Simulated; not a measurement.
Ideal-gas functions of C$_{2}$H$_{3}$NS (`C1=NCS1`) at 600 K and 1 bar, from a frequency run at PBE0-D4/def2-TZVP.

Molar mass 73.12 g/mol, point group Cs (symmetry number 1), electronic degeneracy 1, moments of inertia 36.186, 67.984, 100.906 u Å². Harmonic wavenumbers (cm⁻¹, unscaled): 402, 612, 724, 848, 884, 949, 1034, 1110, 1183, 1272, 1441, 1629, 3096, 3165, 3183.

Use S(trans) = R[1.5 ln M + 2.5 ln T − 1.1517]; rotational temperatures θ = 24.2544 K / I; S(rot) = R[ln(√π/σ · √(T³/θAθBθC)) + 1.5]; for each mode x = 1.438777 ν̃/T, S = R[x/(eˣ − 1) − ln(1 − e⁻ˣ)] and H = RT x/(eˣ − 1); 1 cm⁻¹ = 0.0119627 kJ/mol; R = 8.31446 J/(mol·K).

Problem. By hand: the entropy, in J/(mol·K).

Solution. Translation 176.9. Rotation: θ = 0.6703, 0.3568, 0.2404 K, giving 108.9. Vibration, mode by mode: 8.93, 5.83, 4.70, 3.71, 3.47, 3.07, 2.61, 2.26, 1.97, 1.66, 1.20, 0.84, 0.04, 0.04, 0.03, in all 40.4. Electronic 0.0. Sum 326.2 J/(mol·K).

Problem. By hand: H − E and G − E in kJ/mol, counted from the electronic energy.

Solution. Zero-point energy ½ × 21532 × 0.0119627 = 128.8; thermal vibration 16.1; translation, rotation and pV give 4 RT = 20.0. H − E = 164.9 kJ/mol, and G − E = 164.9 − 600 × 326.2/1000 = -30.8 kJ/mol.

Vibration gives 12 % of the entropy.

Wall-clock times of runs on this molecule (7 atoms): PBE0-D4/def2-TZVP relaxation, 17 s; PBE0-D4/def2-TZVP vibrational analysis, 71 s. They ran on 2 threads of Arm Neoverse V2. The hosts were shared, so the times are rough. The program was a development build.
